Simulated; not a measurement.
Input file:

```yaml
crystal:
  periodic: [false, false, false]
  atoms:
    - {symbol: O, position_ang: [0.000000, 0.000000, 0.000000]}
    - {symbol: Na, position_ang: [0.000000, 0.000000, 6.651000]}
basis:
  gaussian: {orbitals: cc-pVTZ-DK, point_charges: [{charge: -1.00, position_ang: [4.969, 0.567, -0.212]}]}
total_charge: 1
magnetization: {spin_polarized: false}
correlation: {method: ccsd_t, electrons: outside_noble_gas}
scf: {lower_state_search: light}
output: {forces: true}
```

```sh
$ dft run in.yaml --threads 1 --pin off --events-out ev --progress --plain --max-ram 2393MiB
```

The program prints:

```
381 factors; integrals over basis functions are off by at most 4.7e-4 eV
mean field evaluation 1: about -6438.9412 eV, gradient 3.2e1 eV
mean field evaluation 2: about -6438.9432 eV, gradient 3.2e1 eV
mean field evaluation 4: about -6440.5491 eV, gradient 3.8e-1 eV
mean field evaluation 8: about -6440.5508 eV, gradient 2.1e-2 eV
mean field evaluation 16: about -6440.5506 eV, gradient 3.8e-1 eV
mean field evaluation 32: about -6440.5341 eV, gradient 6.2e-1 eV
mean field evaluation 64: about -6440.5497 eV, gradient 2.7e-1 eV
mean field evaluation 96: about -6440.4731 eV, gradient 3.4e-1 eV
mean field -6440.55084649 eV, -236.6858780462 hartree, gradient 4.7e-6 eV, S^2 0.000000; 9 other end points of the search recorded, 0 dependent functions left out; unrestricted orbitals would lower it
mean field evaluation 128: about -6442.9933 eV, gradient 6.3e-2 eV
determinant -6440.55084649 eV, -236.6858780462 hartree, with singles and doubles -6445.96845573 eV, -236.8849715136 hartree
determinant -6440.47315729 eV, -236.6830230210 hartree, with singles and doubles -6445.90469565 eV, -236.8826283741 hartree
determinant -6440.43864321 eV, -236.6817546520 hartree, with singles and doubles -6445.87595874 eV, -236.8815723119 hartree
determinant -6440.55084649 eV, -236.6858780462 hartree, with singles and doubles -6445.93490556 eV, -236.8837385676 hartree
determinant -6440.47315729 eV, -236.6830230210 hartree, with singles and doubles -6445.87113021 eV, -236.8813948667 hartree
determinant -6440.43864321 eV, -236.6817546520 hartree, with singles and doubles -6445.84230272 eV, -236.8803354761 hartree
unrestricted determinant -6443.00364800 eV, -236.7760168393 hartree, S^2 1.0082
6 core orbitals not correlated: weight in the atoms' cores, before any rotation towards them, 1.000 or more for the frozen orbitals, at most 0.000 for the correlated occupied ones
reference -6440.55084649 eV, -236.6858780462 hartree; 3, 3 occupied and 55, 55 virtual orbitals, 381 factors
second order -4.47983004 eV of doubles, -0.00000000 eV of singles
cycle   1  -5.38406140 eV  change   -2.3e-6 eV  update   7.0e-6
...
cycle   6  -5.38405836 eV  change    3.7e-8 eV  update   1.3e-7
cycle   7  -5.38405837 eV  change   -3.5e-9 eV  update   1.3e-7
cycle   8  -5.38405835 eV  change    2.0e-8 eV  update   1.3e-7
cycle   9  -5.38405821 eV  change    1.3e-7 eV  update   1.3e-7
cycle  10  -5.38405800 eV  change    2.1e-7 eV  update   1.1e-7
cycle  11  -5.38405793 eV  change    6.6e-8 eV  update   8.4e-8
cycle  12  -5.38405794 eV  change   -8.7e-9 eV  update   7.3e-8
cycle  13  -5.38405804 eV  change   -9.7e-8 eV  update   6.5e-8
cycle  14  -5.38405822 eV  change   -1.8e-7 eV  update   4.8e-8
cycle  15  -5.38405832 eV  change   -9.6e-8 eV  update   2.7e-8
perturbative correction -0.26811823 eV, -0.0098531632 hartree
the calculation of the forces begins
Total energy: -6446.20302303 eV, -236.8935917032 hartree
Relativity: scalar
Atom 0 at     0.000000     0.000000     0.000000 Å, force     0.025708     0.002933     0.006457 eV/Å
Atom 1 at     0.000000     0.000000     6.651000 Å, force     0.116225     0.013262    -0.168079 eV/Å
Dipole moment:     0.016495     0.001882     2.788493 e Å
```

Forces (eV/Å):
```
O    0.026  0.003  0.006
Na   0.116  0.013 -0.168
```

Ran on 1 thread of Arm Neoverse V1, shared host: 6 s wall, 0.16 GiB peak host memory.
